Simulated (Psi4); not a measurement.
# CHFO (formyl fluoride) at MN15-L/6-31G(d,p) (ZORA, density fitting, Cartesian functions)

What is the electrostatic solvation energy at fixed shape (ddCOSMO, chloroform) of CHFO (formyl fluoride) at MN15-L/6-31G** (ZORA, density fitting, Cartesian functions)? 

Program for the calculation: Psi4 1.11.

1 further run of the same task is left out (set aside as unsound or not needed).

### Step 1. The structure to begin with

CHFO: 4 atoms, total charge 0, spin state singlet. SMILES: `O=CF`. The coordinates come from a GFN2-xTB relaxation.

Bond lengths: O1–C2 1.171 Å, C2–F3 1.341 Å, C2–H4 1.098 Å. Angles: O1–C2–F3 122.3°, O1–C2–H4 129.0°, F3–C2–H4 108.7°.

### Step 2. The energy at MN15-L/6-31G(d,p) (ZORA, density fitting, Cartesian functions)

Contents of chfo.in:

```
memory 1.6 GB

molecule system {
  O     -1.68125154     0.37042411     1.56843489
  C     -0.09399498     0.13859251     0.04333142
  F      1.10429926    -2.06142664    -0.34270183
  H      0.67094726     1.55242891    -1.26906448
  units bohr
  symmetry c1
  no_reorient
  no_com
}

set relativistic zora

energy_value, wavefunction = energy("mn15-l/6-31G**", return_wfn=True)
```

Command:

```sh
$ psi4 -n 1 chfo.in chfo.out
```

chfo.out:

```text
[...]
  Running in c1 symmetry.
[...]
  Nuclear repulsion =   67.642179686681786
[...]
  Multiplicity = 1
[...]
  Nalpha       = 12
  Nbeta        = 12
[...]
    Number of basis functions: 50
[...]
   @DF-RKS iter   1:  -213.72522332715266   -2.67288e-01   9.37030e-03 ADIIS/DIIS
[...]
   @DF-RKS iter   8:  -213.80909551005979   -5.87701e-09   5.98083e-07 DIIS
[...]
    Orbital Energies [Eh]
    ---------------------
    Doubly Occupied:
       1A    -24.664667     2A    -19.122732     3A    -10.333929
       4A     -1.289734     5A     -1.112815     6A     -0.647049
       7A     -0.541067     8A     -0.476062     9A     -0.475834
      10A     -0.382363    11A     -0.363075    12A     -0.299715
[...]
  @DF-RKS Final Energy:  -213.80909551005979
   => Energetics <=
    Nuclear Repulsion Energy =             67.6421796866817857
    One-Electron Energy =                -428.0587192794081375
    Two-Electron Energy =                 171.1911843316482305
    DFT Exchange-Correlation Energy =     -24.5837402489816910
    Empirical Dispersion Energy =           0.0000000000000000
    VV10 Nonlocal Energy =                  0.0000000000000000
    Total Energy =                       -213.8090955100597910
[...]
 Multipole Moments:
 ------------------------------------------------------------------------------------
     Multipole            Electronic (a.u.)      Nuclear  (a.u.)        Total (a.u.)
 ------------------------------------------------------------------------------------
 L = 1.  Multiply by 2.5417464519 to convert [e a0] to [Debye]
 Dipole X            :          3.8313506           -3.4043416            0.4270090
 Dipole Y            :         13.5557996          -13.2054629            0.3503367
 Dipole Z            :         -9.0204219            8.4540867           -0.5663352
 Magnitude           :                                                    0.7910803
[...]
```

Wall time 10 s (1 thread of AMD EPYC 7B13 (Zen 3), shared host); peak memory 0.62 GiB.

### Step 3. The energy at MN15-L/6-31G(d,p) (ZORA, density fitting, Cartesian functions, ddCOSMO chloroform)

Contents of chfo.xyz:

```xyz
4
CHFO
O     -0.889680     0.196020     0.829980
C     -0.049740     0.073340     0.022930
F      0.584370    -1.090860    -0.181350
H      0.355050     0.821510    -0.671560
```

Contents of run.py:

```python
import psi4

psi4.set_memory(1600000000)
psi4.set_num_threads(1)
psi4.set_output_file('output.dat', False)

with open('chfo.xyz') as f:
    atoms = ''.join(f.readlines()[2:])
molecule = psi4.geometry('0 1\n' + atoms + 'symmetry c1\nno_reorient\nno_com')

options = {'relativistic': 'zora', 'ddx': True, 'ddx_model': 'cosmo', 'ddx_solvent': 'chloroform', 'ddx_radii_set': 'uff'}
psi4.set_options(options)

e, wfn = psi4.energy("mn15-l/6-31G**", molecule=molecule, return_wfn=True)
print('E =', round(e, 9))
```

Command:

```sh
$ python run.py
```

output.dat:

```text
[...]
  Running in c1 symmetry.
[...]
  Nuclear repulsion =   67.642179664515808
[...]
  Multiplicity = 1
[...]
  Nalpha       = 12
  Nbeta        = 12
[...]
    Number of basis functions: 50
[...]
   @DF-RKS iter   1:  -213.73434288529006   -2.76409e-01   9.17243e-03 ADIIS/DIIS
[...]
   @DF-RKS iter   8:  -213.81268443561683   -4.02636e-09   3.76817e-07 DIIS
[...]
    Orbital Energies [Eh]
    ---------------------
    Doubly Occupied:
       1A    -24.662499     2A    -19.121497     3A    -10.330926
       4A     -1.287602     5A     -1.112156     6A     -0.642380
       7A     -0.537201     8A     -0.477603     9A     -0.473369
      10A     -0.380063    11A     -0.362473    12A     -0.299023
[...]
  @DF-RKS Final Energy:  -213.81268443561683
   => Energetics <=
    Nuclear Repulsion Energy =             67.6421796645158082
    One-Electron Energy =                -428.0967567945685914
    Two-Electron Energy =                 171.2345392920154836
    DFT Exchange-Correlation Energy =     -24.5886529003640213
    Empirical Dispersion Energy =           0.0000000000000000
    VV10 Nonlocal Energy =                  0.0000000000000000
    DD Solvation Energy =                 -0.0039936972155119
    Total Energy =                       -213.8126844356168306
[...]
 Multipole Moments:
 ------------------------------------------------------------------------------------
     Multipole            Electronic (a.u.)      Nuclear  (a.u.)        Total (a.u.)
 ------------------------------------------------------------------------------------
 L = 1.  Multiply by 2.5417464519 to convert [e a0] to [Debye]
 Dipole X            :          3.8951036           -3.4043416            0.4907620
 Dipole Y            :         13.5957900          -13.2054629            0.3903271
 Dipole Z            :         -9.1003257            8.4540867           -0.6462390
 Magnitude           :                                                    0.9004596
[...]
```

On the terminal:

```text
E = -213.812684436
```

Run time: 12 s. Hardware: 1 thread of AMD EPYC 7B13 (Zen 3), shared host; peak memory 0.63 GiB.

### Step 4. Outcome

At MN15-L/6-31G** (ZORA, density fitting, Cartesian functions):

```
                                        quantity          value
                         gas phase: total energy  -213.80910 Eh
                        gas phase: dipole moment         2.01 D
                          gas phase: HOMO energy       -8.16 eV
                          gas phase: LUMO energy       -0.93 eV
                        gas phase: HOMO–LUMO gap        7.22 eV
               ddCOSMO, chloroform: total energy  -213.81268 Eh
              ddCOSMO, chloroform: dipole moment         2.29 D
                ddCOSMO, chloroform: HOMO energy       -8.14 eV
                ddCOSMO, chloroform: LUMO energy       -0.82 eV
              ddCOSMO, chloroform: HOMO–LUMO gap        7.32 eV
 ddCOSMO, chloroform: solvent term in the energy   -10.5 kJ/mol
energy change from gas to solvent at fixed shape      -0.098 eV
```

What this shows: The solvent model (ddCOSMO, chloroform) lowers the energy by 0.10 eV (−9.4 kJ/mol) at the same shape. It holds the electrostatic part alone, without cavity or dispersion terms.
